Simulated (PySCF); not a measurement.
# Spectroscopy problems

All values are calculated (PySCF): geometry from GFN2-xTB, GIAO PBE0/pcSseg-1 shieldings. One conformer, non-relativistic Hamiltonian, no solvent model, averaged over atoms made equivalent by symmetry, fast rotation or ring inversion.

Referencing at the same level of theory: 1H (σref 31.72) and 13C (σref 186.93) against TMS. Splittings of carbon signals by F and P are missing where no couplings were computed. Where no couplings were computed, multiplicities follow the n + 1 count of equivalent neighbours, and m marks all less simple cases (inequivalent or close neighbours, rings, F or P nearby). Shifts are as computed. Against solution values, carbons near 30 ppm lie about +3 ppm off and those near 130 ppm about +5 ppm. Of 246 compounds with measured shifts, 49 miss one by over three times the rms of a fit or turn the order of signals round; such compounds aren't used in these exercises. Carbons bonded to Cl come out too deshielded. OH and NH positions are gas-phase values without hydrogen bonding to other molecules.

Q: C$_{3}$H$_{6}$O. 1H NMR (600 MHz, computed): δ 3.37 (m, 1H), 0.49 (m, 2H), 0.15 (m, 2H), -0.91 (br s, 1H). 13C{1H} NMR (computed): δ 50.9 (CH), 8.1 (CH2). What is it?

A: `OC1CC1`. Rings plus π bonds: 1 (1 ring in the answer). 2 carbon signals for 3 carbons: some carbons are equivalent by symmetry or fast rotation. Carbon types of the structure: 1 × CH, 2 × CH2, leaving 1 H on heteroatoms. δC 50.9, 8.1: three-membered-ring carbon. δH 3.37, 0.49, 0.15: hydrogen on a three-membered-ring carbon. δH -0.91: hydrogen on an alcohol oxygen; labile proton, position sensitive to the medium.

Q: C$_{3}$H$_{3}$ClF$_{2}$. 1H NMR (600 MHz, computed): δ 3.42 (m, 1H), 1.74 (m, 1H), 1.37 (m, 1H). 13C{1H} NMR (computed): δ 116.4 (C), 40.9 (CH), 23.3 (CH2). Give a structure.

A: `FC1(F)C[C@H]1Cl`. Rings plus π bonds: 1 (1 ring in the answer). 3 carbon signals for 3 carbons: no two carbons are equivalent. Carbon types of the structure: 1 × C, 1 × CH, 1 × CH2, which accounts for all hydrogens. δC 116.4, 40.9, 23.3: three-membered-ring carbon. δH 3.42, 1.74, 1.37: hydrogen on a three-membered-ring carbon.

The shifts were computed for this structure.

Timing: of two timed runs behind this (PBE0/pcSseg-1 NMR shielding; inputs of 9 to 10 atoms), the shorter needed 6.5 s of wall time and the longer 9.9 s, on one thread (processor not recorded).
